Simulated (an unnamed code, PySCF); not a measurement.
Complex: CH4 (SMILES C) (first 5 atoms) with C2H4 (SMILES C=C); geometry from B3LYP-D3(BJ)/def2-TZVP.
(charge 0, multiplicity 1):
| atom | x (Å) | y (Å) | z (Å) |
|---|---|---|---|
| C | -0.0239 | 0.0088 | -0.1042 |
| H | -0.3670 | 1.0058 | -0.3776 |
| H | 0.8961 | 0.0877 | 0.4735 |
| H | -0.7879 | -0.4864 | 0.4934 |
| H | 0.1627 | -0.5701 | -1.0077 |
| C | 0.2387 | -0.6317 | 3.7222 |
| C | -0.1983 | 0.6168 | 3.6519 |
| H | 0.4155 | -1.1210 | 4.6725 |
| H | 0.4377 | -1.2153 | 2.8318 |
| H | -0.3744 | 1.1046 | 2.7012 |
| H | -0.3974 | 1.2013 | 4.5420 |

Counterpoise-corrected where a basis set is named; no monomer relaxation.

Frozen-core correlation. CBS: X⁻³ extrapolation of the correlation energy, Hartree–Fock from the larger set.

Run with the unnamed code; PySCF for the dispersion terms.

PBE/def2-TZVPPD gives -10.1 meV for the interaction energy.

Problem. Predict the shift from PBE, with its sign, for: PBE-D3(BJ)/def2-TZVPPD, r2SCAN/def2-TZVPPD, PBE0/def2-TZVPPD, wB97M-V/def2-TZVPPD, B2PLYP/def2-TZVPPD, MP2/CBS(aug-cc-pVDZ, aug-cc-pVTZ), MP2/CBS(aug-cc-pVDZ, aug-cc-pVTZ) + ΔCCSD(T)/aug-cc-pVDZ.

Solution. PBE-D3(BJ)/def2-TZVPPD -36.9; r2SCAN/def2-TZVPPD -10.5; PBE0/def2-TZVPPD 2.2; wB97M-V/def2-TZVPPD -22.3; B2PLYP/def2-TZVPPD 5.7; MP2/CBS(aug-cc-pVDZ, aug-cc-pVTZ) -28.4; MP2/CBS(aug-cc-pVDZ, aug-cc-pVTZ) + ΔCCSD(T)/aug-cc-pVDZ -28.5 meV. 2 of 7 lie above PBE; the widest gap is to PBE-D3(BJ)/def2-TZVPPD.
